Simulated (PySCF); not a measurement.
Compound: C5H9O (doublet state).
Structure used (GFN2-xTB), in Å, numbered top down from 1:
```
atom  x, y, z in Å
C1    -1.8494    0.3409    0.7109
C2    -0.8126   -0.7042    0.7176
C3    -0.0368   -0.7771   -0.6019
C4     0.7390    0.5144   -0.8514
C5     1.9541    0.6539    0.0161
O6     2.3596   -0.1536    0.8032
H7    -2.1744    0.7954    1.6258
H8    -2.3899    0.5621   -0.1898
H9    -1.2704   -1.6922    0.8930
H10   -0.1171   -0.5428    1.5450
H11    0.6655   -1.6112   -0.5651
H12   -0.7332   -0.9472   -1.4251
H13    1.0785    0.5762   -1.8895
H14    0.0930    1.3795   -0.6703
H15    2.4896    1.6138   -0.1405
```

The hyperfine couplings belong to this conformer and change with its torsions.

Identity: `[CH2]CCCC=O` [radical].

Method used: UKS B3LYP, pcH-1 on C H O, non-relativistic, mean-field spin-orbit, GIAO (PySCF). One conformer (not necessarily the lowest) at the GFN2-xTB geometry, without solvent, vibrations or thermal averaging. A GFN2-xTB geometry isn't a minimum of the functional, and hyperfine couplings can be far from their values at a DFT geometry. No stability test was run, so a lower SCF solution isn't excluded.

Mulliken spin populations: C1 +1.069, C2 -0.086, C3 +0.013, C4 +0.012, C5 -0.001, O6 +0.002, H7 -0.045, H8 -0.044, H9 +0.065, H10 +0.014, H11 -0.001, H12 -0.001, H13 -0.001, H14 +0.004, H15 0.000.

Question: What dipolar couplings does the calculation give for H9, H10, H11, H12, H13, H14, H15?

Answer: 
| atom | position | distance from C1 (Å) | T1 (MHz) | T2 | T3 |
| --- | --- | --- | --- | --- | --- |
| H9 | β, 2 bonds from C1 | 2.12 | -6.10 | -2.70 | 8.80 |
| H10 | β, 2 bonds from C1 | 2.12 | -4.95 | -4.51 | 9.46 |
| H11 | γ, 3 bonds from C1 | 3.43 | -2.42 | -1.60 | 4.03 |
| H12 | γ, 3 bonds from C1 | 2.73 | -2.98 | -2.78 | 5.76 |
| H13 | 4 bonds from C1 | 3.92 | -1.74 | -1.17 | 2.91 |
| H14 | 4 bonds from C1 | 2.60 | -6.62 | -4.01 | 10.63 |
| H15 | 5 bonds from C1 | 4.60 | -0.88 | -0.85 | 1.73 |

Question: Estimate them with point dipoles: put each population ρk at its nucleus, leave out the nucleus itself and the atom bound to it, and sum T = Σ [ρk/(2S)]·C·(3 n nᵀ − 1)/r³ with C = μ0 gₑ μB g_N μN/(4π h) = 79.06 MHz Å³.

Answer: 
```
atom  T1 (MHz)     T2     T3  T3, computed  difference in T3 (%)
  H9     -8.72  -8.27  16.99          8.80                   +93
 H10     -9.42  -7.34  16.76          9.46                   +77
 H11     -1.87  -1.27   3.14          4.03                   -22
 H12     -3.99  -3.16   7.15          5.76                   +24
 H13     -1.40  -1.25   2.64          2.91                    -9
 H14     -4.52  -4.32   8.85         10.63                   -17
 H15     -0.86  -0.84   1.71          1.73                    -2
```

In T3 the estimate is closest for H15 (-2 %, 4.60 Å from C1) and worst for H9 (+93 %, 2.12 Å).

Question: If all the spin sat on C1, T∥ = 2C/r³. What distance does the computed T3 of H11 then imply?

Answer: r = (2 × 79.06/4.03)^(1/3) = 3.40 Å, against 3.43 Å in the structure.

Time and hardware: the PySCF run behind this (15 atoms in its input) needed 43 s of wall time on one thread of Arm Neoverse V1, with a peak memory of 0.95 GiB. The host was shared with other jobs.
